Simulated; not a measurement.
A run for the program: SC-NEVPT2 on CASSCF(10,8)/cc-pVDZ on BF, a point of a bond scan (R = 1.265 Å).

Input:
```yaml
crystal:
  periodic: [false, false, false]
  atoms:
    - {symbol: B, position_ang: [-0.00000000, -0.00000000, -0.81318356]}
    - {symbol: F, position_ang: [0.00000000, 0.00000000, 0.45176864]}
basis:
  gaussian:
    orbitals: cc-pVDZ
    pivot_positions_ang: [[-0.00000000, -0.00000000, -0.81318356], [0.00000000, 0.00000000, 0.45176864]]
magnetization: {spin_polarized: false}
correlation: {method: sc_nevpt2, electrons: outside_noble_gas, active_space: {window: {electrons: 10, orbitals: 8}}}
output: {orbitals: {seedname: ./end}}
```

The head of its log:

```
WARN dft: RAYON_NUM_THREADS=1 ignored (pool sized by the plan → 1); use --threads N
Functional definition: HF
integrals: 0.00 GiB planned
287 factors; integrals over basis functions are off by at most 3.3e-4 eV
mean field: 0.04 GiB planned
mean field evaluation 1: about -3376.2942 eV, gradient 2.0e1 eV
mean field evaluation 2: about -3376.2948 eV, gradient 2.0e1 eV
mean field evaluation 4: about -3377.1294 eV, gradient 1.2e0 eV
mean field evaluation 8: about -3377.1373 eV, gradient 5.2e-7 eV
mean field -3377.13725477 eV, -124.1075050070 hartree, gradient 9.5e-6 eV, S^2 0.000000; 0 other end points of the search recorded, 0 dependent functions left out
reference -3377.13725477 eV, -124.1075050070 hartree; 7, 7 occupied and 21, 21 virtual orbitals, 287 factors
```

Give the final energy of this run.

-124.3349 hartree.
